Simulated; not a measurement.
A made-up structure of C3H2F, doublet:

```
6
angstrom
C -0.4167 1.0094 -0.2371
C 0.0945 -0.2290 0.0538
C 0.5468 -1.3235 0.3110
F 1.0208 -2.4735 0.5808
H 0.1627 -1.4263 1.2936
H -0.8968 1.6029 0.5301
```

It is relaxed with PBE-D4/def2-SVP and then PBE0-D4/def2-TZVP. Atoms count as bonded within 1.22 times the sum of their covalent radii (H–H: 0.88 Å). The end point is not checked to be a true minimum.

Question: Does its bonding change? (A judgement: the text doesn't fix the answer.)

Answer: The calculation gives: No: no bond forms or breaks.

Where it ends: The first stage lowers the energy by 4.52 eV in 17 steps. It ends as C₃H₂F ([CH][C][CH][F]):
```xyz
6
angstrom
C -0.3833 0.9453 0.0747
C -0.0221 -0.1817 0.3636
C 0.3580 -1.4438 0.7159
F 1.2957 -2.0793 0.0133
H -0.0404 -2.0106 1.5452
H -0.6965 1.9299 -0.1805
```

Labels in which every atom is bracketed show which atoms are joined, not bond orders.

For scale, one of the runs: PBE0-D4/def2-TZVP relaxation, 136 basis functions, launched by `dft run in.yaml --threads 2 --pin off --events-out ev --progress --plain --max-ram 4352MiB`. The run took about 21 s on 2 CPU threads of an Arm Neoverse V1 (shared host).
